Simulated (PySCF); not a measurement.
# C₅H₅F: core binding energies at several levels of theory

Aim: compute the core binding energies of C₅H₅F (`FC1=CCC=C1`) at several levels, and see how far they spread and what each costs.

Programs: PySCF 2.14.0, with density-fitted response routines of our own. Each step states its level of theory. These are calculated values for one molecule in the gas phase, unless marked as measured. Atoms count from 0, in the outputs and in this text.

## (1) The molecule as given

11 atoms, charge 0, multiplicity 1; geometry from: GFN2-xTB. The atoms were then displaced at random by about 0.01 Å, so the start is not that level's minimum.

Bonds of the start (Å): F0–C1 1.37, C1–C2 1.35, C2–C3 1.44, C3–C4 1.48, C4–C5 1.34, C5–C1 1.45, C2–H6 1.08, C3–H7 1.10, C3–H8 1.08, C4–H9 1.07, C5–H10 1.07.

## (2) Optimising the geometry at PBE0-D3(BJ)/def2-SVP

The job: settings as JSON, then the geometry in Å.

```
{"job": {"xc": "PBE0", "basis": "def2-SVP", "d3": "d3bj", "grid": 1, "shake": 0.01, "kind": "geom"}, "charge": 0, "multiplicity": 1}
F      2.558590     0.105280     0.519210
C      1.220640     0.051060     0.244740
C      0.498550    -1.066130     0.042580
C     -0.862310    -0.666280    -0.218290
C     -0.858160     0.815970    -0.146180
C      0.387080     1.235530     0.132350
H      0.880140    -2.078340     0.074190
H     -1.565240    -1.085580     0.517990
H     -1.236670    -1.004820    -1.175460
H     -1.726140     1.435330    -0.270630
H      0.741650     2.232140     0.263850
```

On the command line:

```
OMP_NUM_THREADS=1 python probes_run.py task.json out
```

The driver reads the jobs from task.json and runs them one after another.

What it wrote:

```text
step   0  E = -292.80094688  max force = 0.032478
step   1  E = -292.80169372  max force = 0.012846
step   2  E = -292.80461146  max force = 0.007484
step   3  E = -292.80513120  max force = 0.004279
step   4  E = -292.80525675  max force = 0.002748
step   5  E = -292.80533290  max force = 0.001134
step   6  E = -292.80533924  max force = 0.001447
step   7  E = -292.80536208  max force = 0.000574
step   8  E = -292.80536869  max force = 0.000274
optimisation converged
```

It took 27 s on 1 thread of Arm Neoverse V2, shared host; peak memory 0.45 GiB.

Along the way:

```
step  energy from step 0 (eV)  largest force component (eV/Å)
   0                   0.0000                          1.6701
   1                  -0.0203                          0.6606
   2                  -0.0997                          0.3848
   3                  -0.1139                          0.2200
   4                  -0.1173                          0.1413
   5                  -0.1193                          0.0583
   6                  -0.1195                          0.0744
   7                  -0.1201                          0.0295
   8                  -0.1203                          0.0141
```

Close pairs (by a distance rule), those that changed most:

```
  bond  before (Å)  after (Å)  change (Å)
 C2–C3       1.442      1.495      +0.053
 F0–C1       1.367      1.325      -0.042
C5–H10       1.066      1.090      +0.025
 C3–H8       1.082      1.106      +0.024
 C4–H9       1.074      1.090      +0.017
 C3–C4       1.484      1.498      +0.014
 C1–C5       1.453      1.459      +0.007
 C2–H6       1.082      1.088      +0.006
```

The next job starts from the end point, and lists it.

```
                         at the end point                value
  point group (found at 0.08 Å tolerance)                   Cs
rotational constants (GHz, main isotopes)  8.226, 3.381, 2.432
                        dipole moment (D)                 1.83
```

## (3) Core holes by ΔSCF: SCAN, X2C

The job: settings as JSON, then the geometry in Å.

```
{"job": {"kind": "xps"}, "charge": 0, "multiplicity": 1}
F      2.573626     0.245194    -0.050173
C      1.257394     0.098507    -0.023829
C      0.572728    -1.060966    -0.046342
C     -0.880410    -0.712920    -0.004623
C     -0.902790     0.784035     0.048301
C      0.362442     1.249566     0.035403
H      0.989518    -2.065548    -0.087883
H     -1.395441    -1.155979     0.868048
H     -1.423244    -1.086782    -0.893266
H     -1.815280     1.379709     0.089237
H      0.695819     2.287498     0.060858
```

With the program's defaults for keys left out, this is: delta-SCF UKS SCAN, pcX-2 on the ionised atom, pcseg-1 elsewhere, spin-free X2C.

What it wrote:

```text
ground state, core basis on atom 0 (F), 140 functions
  cycle   1  E = -293.31303648  |g| = 5.89e-01
  cycle   2  E = -293.25678113  |g| = 8.21e-01
  cycle   3  E = -293.37785246  |g| = 1.10e-01
  cycle   4  E = -293.38014473  |g| = 5.39e-02
  cycle   5  E = -293.38087143  |g| = 1.97e-02
  cycle   6  E = -293.38095390  |g| = 6.87e-03
  cycle   7  E = -293.38096227  |g| = 1.16e-03
  cycle   8  E = -293.38096357  |g| = 8.75e-04
  cycle   9  E = -293.38096335  |g| = 3.08e-04
  E(ground) = -293.38774723 Eh
hole in F 1s of atom 0
  cycle   1  E = -267.01019700  |g| = 2.58e+00
  cycle   2  E = -265.36757761  |g| = 2.64e+00
  cycle   3  E = -267.13843386  |g| = 1.15e+00
  cycle   4  E = -267.80279458  |g| = 4.51e-01
  cycle   5  E = -267.85748353  |g| = 2.84e-01
  cycle   6  E = -267.90156241  |g| = 6.89e-02
  cycle   7  E = -267.90336850  |g| = 2.58e-02
  cycle   8  E = -267.90371530  |g| = 9.02e-03
  cycle   9  E = -267.90376843  |g| = 1.83e-03
  cycle  10  E = -267.90377712  |g| = 1.72e-03
  cycle  11  E = -267.90378298  |g| = 1.66e-03
  cycle  12  E = -267.90376596  |g| = 1.47e-03
  cycle  13  E = -267.90372913  |g| = 9.29e-04
  cycle  14  E = -267.90372714  |g| = 6.37e-04
  cycle  15  E = -267.90372630  |g| = 4.72e-04
  E(ion) = -267.91690489 Eh   <S^2> = 0.7582   hole on atom = 1.000   binding energy = 693.097 eV
ground state, core basis on atom 1 (C), 140 functions
  cycle   1  E = -293.34117672  |g| = 1.05e-01
  cycle   2  E = -293.33809015  |g| = 1.61e-01
  cycle   3  E = -293.34226556  |g| = 2.34e-02
  cycle   4  E = -293.34226752  |g| = 2.09e-02
  cycle   5  E = -293.34239172  |g| = 1.49e-03
  cycle   6  E = -293.34239325  |g| = 4.00e-04
  E(ground) = -293.34746002 Eh
hole in C 1s of atom 1
  cycle   1  E = -282.01443151  |g| = 1.51e+00
  cycle   2  E = -280.74288108  |g| = 2.23e+00
  cycle   3  E = -282.45433115  |g| = 5.26e-01
  cycle   4  E = -282.50876872  |g| = 3.73e-01
  cycle   5  E = -282.57912674  |g| = 1.13e-01
  cycle   6  E = -282.58458698  |g| = 3.82e-02
  cycle   7  E = -282.58534836  |g| = 1.47e-02
  cycle   8  E = -282.58564943  |g| = 1.00e-02
  cycle   9  E = -282.58587814  |g| = 8.06e-03
  cycle  10  E = -282.58608721  |g| = 7.02e-03
  cycle  11  E = -282.58620236  |g| = 4.92e-03
  cycle  12  E = -282.58627358  |g| = 2.20e-03
  cycle  13  E = -282.58628476  |g| = 1.04e-03
  cycle  14  E = -282.58628712  |g| = 6.48e-04
  cycle  15  E = -282.58628781  |g| = 1.87e-04
  E(ion) = -282.59103560 Eh   <S^2> = 0.8754   hole on atom = 1.000   binding energy = 292.697 eV
ground state, core basis on atom 2 (C), 140 functions
  cycle   1  E = -293.33823058  |g| = 5.93e-02
  cycle   2  E = -293.33793718  |g| = 3.99e-02
  cycle   3  E = -293.33779123  |g| = 4.57e-02
  cycle   4  E = -293.33833328  |g| = 5.68e-03
  cycle   5  E = -293.33834085  |g| = 7.63e-04
  cycle   6  E = -293.33834076  |g| = 3.04e-04
  E(ground) = -293.34344113 Eh
hole in C 1s of atom 2
  cycle   1  E = -282.09516407  |g| = 1.52e+00
  cycle   2  E = -281.13570453  |g| = 2.00e+00
  cycle   3  E = -282.56311065  |g| = 4.93e-01
  cycle   4  E = -282.61827144  |g| = 3.50e-01
  cycle   5  E = -282.67346490  |g| = 1.04e-01
  cycle   6  E = -282.67793872  |g| = 4.45e-02
  cycle   7  E = -282.67899100  |g| = 1.11e-02
  cycle   8  E = -282.67904483  |g| = 8.71e-03
  cycle   9  E = -282.67909425  |g| = 2.98e-03
  cycle  10  E = -282.67911846  |g| = 2.22e-03
  cycle  11  E = -282.67913452  |g| = 1.76e-03
  cycle  12  E = -282.67914649  |g| = 9.19e-04
  cycle  13  E = -282.67915082  |g| = 5.09e-04
  cycle  14  E = -282.67915275  |g| = 3.61e-04
  E(ion) = -282.68369479 Eh   <S^2> = 0.7911   hole on atom = 1.000   binding energy = 290.066 eV
ground state, core basis on atom 3 (C), 140 functions
  cycle   1  E = -293.33596065  |g| = 5.84e-02
  cycle   2  E = -293.33577678  |g| = 3.19e-02
  cycle   3  E = -293.33558980  |g| = 4.08e-02
  cycle   4  E = -293.33603254  |g| = 7.78e-03
  cycle   5  E = -293.33604834  |g| = 5.10e-04
  cycle   6  E = -293.33604667  |g| = 2.70e-04
  E(ground) = -293.34088292 Eh
hole in C 1s of atom 3
  cycle   1  E = -282.07082416  |g| = 1.51e+00
  cycle   2  E = -281.26520860  |g| = 1.91e+00
  cycle   3  E = -282.51049849  |g| = 4.98e-01
  cycle   4  E = -282.53934182  |g| = 4.14e-01
  cycle   5  E = -282.63047654  |g| = 5.84e-02
  cycle   6  E = -282.63184904  |g| = 1.65e-02
  cycle   7  E = -282.63195139  |g| = 9.97e-03
  cycle   8  E = -282.63199345  |g| = 5.14e-03
  cycle   9  E = -282.63201040  |g| = 2.52e-03
  cycle  10  E = -282.63201844  |g| = 2.03e-03
  cycle  11  E = -282.63202395  |g| = 1.18e-03
  cycle  12  E = -282.63202910  |g| = 8.91e-04
  cycle  13  E = -282.63203580  |g| = 7.59e-04
  cycle  14  E = -282.63204517  |g| = 6.13e-04
  cycle  15  E = -282.63204914  |g| = 5.19e-04
  cycle  16  E = -282.63205249  |g| = 4.88e-04
  E(ion) = -282.63632574 Eh   <S^2> = 0.7734   hole on atom = 1.000   binding energy = 291.286 eV
ground state, core basis on atom 4 (C), 140 functions
  cycle   1  E = -293.33722989  |g| = 5.89e-02
  cycle   2  E = -293.33702439  |g| = 3.50e-02
  cycle   3  E = -293.33690897  |g| = 3.99e-02
  cycle   4  E = -293.33731585  |g| = 7.94e-03
  cycle   5  E = -293.33733585  |g| = 3.77e-04
  cycle   6  E = -293.33733398  |g| = 1.73e-04
  E(ground) = -293.34280568 Eh
hole in C 1s of atom 4
  cycle   1  E = -282.07905739  |g| = 1.51e+00
  cycle   2  E = -280.84850674  |g| = 2.10e+00
  cycle   3  E = -282.49116695  |g| = 5.65e-01
  cycle   4  E = -282.54111850  |g| = 4.42e-01
  cycle   5  E = -282.65406148  |g| = 1.55e-01
  cycle   6  E = -282.66578481  |g| = 5.60e-02
  cycle   7  E = -282.66728132  |g| = 1.33e-02
  cycle   8  E = -282.66745484  |g| = 8.92e-03
  cycle   9  E = -282.66755793  |g| = 6.42e-03
  cycle  10  E = -282.66767122  |g| = 4.05e-03
  cycle  11  E = -282.66772817  |g| = 3.01e-03
  cycle  12  E = -282.66774486  |g| = 1.14e-03
  cycle  13  E = -282.66774542  |g| = 6.94e-04
  cycle  14  E = -282.66774691  |g| = 3.94e-04
  E(ion) = -282.67285521 Eh   <S^2> = 0.8289   hole on atom = 1.000   binding energy = 290.344 eV
ground state, core basis on atom 5 (C), 140 functions
  cycle   1  E = -293.33760295  |g| = 6.12e-02
  cycle   2  E = -293.33705746  |g| = 5.23e-02
  cycle   3  E = -293.33729345  |g| = 4.20e-02
  cycle   4  E = -293.33776686  |g| = 7.97e-03
  cycle   5  E = -293.33778473  |g| = 8.15e-04
  cycle   6  E = -293.33778420  |g| = 3.99e-04
  E(ground) = -293.34329028 Eh
hole in C 1s of atom 5
  cycle   1  E = -282.07997833  |g| = 1.51e+00
  cycle   2  E = -281.09988544  |g| = 2.00e+00
  cycle   3  E = -282.52840174  |g| = 5.03e-01
  cycle   4  E = -282.57899364  |g| = 3.67e-01
  cycle   5  E = -282.64859504  |g| = 1.17e-01
  cycle   6  E = -282.65364518  |g| = 5.17e-02
  cycle   7  E = -282.65485659  |g| = 1.59e-02
  cycle   8  E = -282.65505715  |g| = 1.05e-02
  cycle   9  E = -282.65518083  |g| = 6.04e-03
  cycle  10  E = -282.65527858  |g| = 6.26e-03
  cycle  11  E = -282.65541015  |g| = 5.10e-03
  cycle  12  E = -282.65556461  |g| = 3.61e-03
  cycle  13  E = -282.65558777  |g| = 2.46e-03
  cycle  14  E = -282.65564071  |g| = 1.60e-03
  cycle  15  E = -282.65564708  |g| = 1.08e-03
  cycle  16  E = -282.65564579  |g| = 1.04e-03
  cycle  17  E = -282.65564880  |g| = 4.86e-04
  E(ion) = -282.66077097 Eh   <S^2> = 0.8662   hole on atom = 1.000   binding energy = 290.686 eV
```

Wall time 31 s (1 thread of Arm Neoverse V2, shared host); peak memory 0.48 GiB.

The holes in one table. −ε is the ground-state orbital energy:

```
     hole  stands for                      environment          ΔSCF (eV)  −ε (eV)   ⟨S²⟩
F1s on F0          F0                 vinylic fluorine             693.10    667.2  0.758
C1s on C1          C1  fully substituted alkene carbon  292.70 (doubtful)    275.9  0.875
C1s on C2          C2                        alkene CH             290.07    273.6  0.791
C1s on C3          C3                  allylic sp3 CH2             291.29    274.2  0.773
C1s on C4          C4                        alkene CH             290.34    274.0  0.829
C1s on C5          C5                        alkene CH  290.69 (doubtful)    274.0  0.866
```

Doubtful: the ion did not converge, its hole moved, or its ⟨S²⟩ is well above 0.75.

## (4) Core holes by ΔSCF: B3LYP, X2C

The job, as its differences from that of step 3:

```diff
@@ -1,2 +1,2 @@
-{"job": {"kind": "xps"}, "charge": 0, "multiplicity": 1}
+{"job": {"kind": "xps", "xc": "B3LYP"}, "charge": 0, "multiplicity": 1}
 F      2.573626     0.245194    -0.050173
```

Method: delta-SCF UKS B3LYP, pcX-2 on the ionised atom, pcseg-1 elsewhere, spin-free X2C.

What it wrote:

```text
ground state, core basis on atom 0 (F), 140 functions
  cycle   1  E = -293.46047260  |g| = 5.26e-01
  cycle   2  E = -293.42540816  |g| = 7.10e-01
  cycle   3  E = -293.51101787  |g| = 8.30e-02
  cycle   4  E = -293.51233986  |g| = 3.98e-02
  cycle   5  E = -293.51273121  |g| = 1.15e-02
  cycle   6  E = -293.51275662  |g| = 4.16e-03
  cycle   7  E = -293.51276095  |g| = 4.77e-04
  E(ground) = -293.51241799 Eh
hole in F 1s of atom 0
  cycle   1  E = -267.15238973  |g| = 2.60e+00
  cycle   2  E = -267.00069362  |g| = 2.19e+00
  cycle   3  E = -267.92488866  |g| = 5.22e-01
  cycle   4  E = -267.94360142  |g| = 4.61e-01
  cycle   5  E = -268.05272988  |g| = 4.63e-02
  cycle   6  E = -268.05346107  |g| = 2.60e-02
  cycle   7  E = -268.05379806  |g| = 4.74e-03
  cycle   8  E = -268.05380849  |g| = 1.72e-03
  cycle   9  E = -268.05380992  |g| = 5.10e-04
  cycle  10  E = -268.05380999  |g| = 1.71e-04
  E(ion) = -268.05348953 Eh   <S^2> = 0.7547   hole on atom = 1.000   binding energy = 692.773 eV
ground state, core basis on atom 1 (C), 140 functions
  cycle   1  E = -293.46768960  |g| = 8.01e-02
  cycle   2  E = -293.46643845  |g| = 1.11e-01
  cycle   3  E = -293.46845110  |g| = 1.09e-02
  cycle   4  E = -293.46845848  |g| = 8.00e-03
  cycle   5  E = -293.46847480  |g| = 5.73e-04
  cycle   6  E = -293.46847451  |g| = 8.61e-05
  E(ground) = -293.46797476 Eh
hole in C 1s of atom 1
  cycle   1  E = -282.14548884  |g| = 1.52e+00
  cycle   2  E = -281.17900926  |g| = 2.09e+00
  cycle   3  E = -282.62990594  |g| = 4.23e-01
  cycle   4  E = -282.67479628  |g| = 2.62e-01
  cycle   5  E = -282.70617221  |g| = 6.57e-02
  cycle   6  E = -282.70792369  |g| = 2.14e-02
  cycle   7  E = -282.70814872  |g| = 5.11e-03
  cycle   8  E = -282.70818462  |g| = 3.26e-03
  cycle   9  E = -282.70820753  |g| = 1.62e-03
  cycle  10  E = -282.70822270  |g| = 1.25e-03
  cycle  11  E = -282.70822540  |g| = 5.18e-04
  cycle  12  E = -282.70822624  |g| = 1.90e-04
  E(ion) = -282.70761758 Eh   <S^2> = 0.7785   hole on atom = 1.000   binding energy = 292.804 eV
ground state, core basis on atom 2 (C), 140 functions
  cycle   1  E = -293.46427521  |g| = 4.70e-02
  cycle   2  E = -293.46399889  |g| = 4.14e-02
  cycle   3  E = -293.46426884  |g| = 2.32e-02
  cycle   4  E = -293.46440241  |g| = 4.94e-03
  cycle   5  E = -293.46440732  |g| = 4.64e-04
  E(ground) = -293.46396690 Eh
hole in C 1s of atom 2
  cycle   1  E = -282.22421737  |g| = 1.52e+00
  cycle   2  E = -281.44903959  |g| = 1.92e+00
  cycle   3  E = -282.73332660  |g| = 3.80e-01
  cycle   4  E = -282.77234050  |g| = 2.46e-01
  cycle   5  E = -282.79795719  |g| = 6.11e-02
  cycle   6  E = -282.79946158  |g| = 2.01e-02
  cycle   7  E = -282.79968403  |g| = 4.31e-03
  cycle   8  E = -282.79969704  |g| = 3.01e-03
  cycle   9  E = -282.79970324  |g| = 1.03e-03
  cycle  10  E = -282.79970554  |g| = 5.98e-04
  cycle  11  E = -282.79970576  |g| = 2.36e-04
  E(ion) = -282.79912140 Eh   <S^2> = 0.7668   hole on atom = 1.000   binding energy = 290.205 eV
ground state, core basis on atom 3 (C), 140 functions
  cycle   1  E = -293.46182819  |g| = 4.34e-02
  cycle   2  E = -293.46176953  |g| = 2.26e-02
  cycle   3  E = -293.46179412  |g| = 1.96e-02
  cycle   4  E = -293.46188791  |g| = 4.93e-03
  cycle   5  E = -293.46189404  |g| = 1.76e-04
  E(ground) = -293.46178588 Eh
hole in C 1s of atom 3
  cycle   1  E = -282.20135034  |g| = 1.52e+00
  cycle   2  E = -281.60105409  |g| = 1.79e+00
  cycle   3  E = -282.69354632  |g| = 3.62e-01
  cycle   4  E = -282.71593588  |g| = 2.75e-01
  cycle   5  E = -282.75424973  |g| = 3.44e-02
  cycle   6  E = -282.75476055  |g| = 1.03e-02
  cycle   7  E = -282.75479997  |g| = 3.41e-03
  cycle   8  E = -282.75480569  |g| = 1.74e-03
  cycle   9  E = -282.75480704  |g| = 6.47e-04
  cycle  10  E = -282.75480767  |g| = 4.33e-04
  E(ion) = -282.75472084 Eh   <S^2> = 0.7595   hole on atom = 1.000   binding energy = 291.354 eV
ground state, core basis on atom 4 (C), 140 functions
  cycle   1  E = -293.46347824  |g| = 4.43e-02
  cycle   2  E = -293.46333789  |g| = 2.96e-02
  cycle   3  E = -293.46340954  |g| = 2.41e-02
  cycle   4  E = -293.46355635  |g| = 3.84e-03
  cycle   5  E = -293.46355913  |g| = 3.40e-04
  E(ground) = -293.46355465 Eh
hole in C 1s of atom 4
  cycle   1  E = -282.20925048  |g| = 1.52e+00
  cycle   2  E = -281.25140343  |g| = 2.00e+00
  cycle   3  E = -282.68729699  |g| = 4.36e-01
  cycle   4  E = -282.72605446  |g| = 3.24e-01
  cycle   5  E = -282.78418893  |g| = 8.94e-02
  cycle   6  E = -282.78780241  |g| = 2.43e-02
  cycle   7  E = -282.78810172  |g| = 5.50e-03
  cycle   8  E = -282.78813024  |g| = 2.52e-03
  cycle   9  E = -282.78814074  |g| = 1.55e-03
  cycle  10  E = -282.78814896  |g| = 6.46e-04
  cycle  11  E = -282.78814999  |g| = 4.53e-04
  E(ion) = -282.78822661 Eh   <S^2> = 0.7747   hole on atom = 1.000   binding energy = 290.490 eV
ground state, core basis on atom 5 (C), 140 functions
  cycle   1  E = -293.46401487  |g| = 4.51e-02
  cycle   2  E = -293.46378789  |g| = 3.60e-02
  cycle   3  E = -293.46394730  |g| = 2.52e-02
  cycle   4  E = -293.46411075  |g| = 3.05e-03
  cycle   5  E = -293.46411341  |g| = 3.66e-04
  E(ground) = -293.46391618 Eh
hole in C 1s of atom 5
  cycle   1  E = -282.21086582  |g| = 1.52e+00
  cycle   2  E = -281.45438081  |g| = 1.90e+00
  cycle   3  E = -282.70370742  |g| = 3.95e-01
  cycle   4  E = -282.74344075  |g| = 2.59e-01
  cycle   5  E = -282.77556082  |g| = 5.75e-02
  cycle   6  E = -282.77688280  |g| = 1.98e-02
  cycle   7  E = -282.77705169  |g| = 5.90e-03
  cycle   8  E = -282.77708225  |g| = 3.22e-03
  cycle   9  E = -282.77710018  |g| = 1.59e-03
  cycle  10  E = -282.77711240  |g| = 1.44e-03
  cycle  11  E = -282.77711606  |g| = 4.40e-04
  E(ion) = -282.77690050 Eh   <S^2> = 0.7728   hole on atom = 1.000   binding energy = 290.809 eV
```

Run time: 30 s. Hardware: 1 thread of Arm Neoverse V2, shared host; peak memory 0.55 GiB.

The holes in one table. −ε is the ground-state orbital energy:

```
     hole  stands for                      environment  ΔSCF (eV)  −ε (eV)   ⟨S²⟩
F1s on F0          F0                 vinylic fluorine     692.77    672.6  0.755
C1s on C1          C1  fully substituted alkene carbon     292.80    279.2  0.778
C1s on C2          C2                        alkene CH     290.21    276.9  0.767
C1s on C3          C3                  allylic sp3 CH2     291.35    277.5  0.759
C1s on C4          C4                        alkene CH     290.49    277.3  0.775
C1s on C5          C5                        alkene CH     290.81    277.3  0.773
```

(Continued in part 2 of 4.)
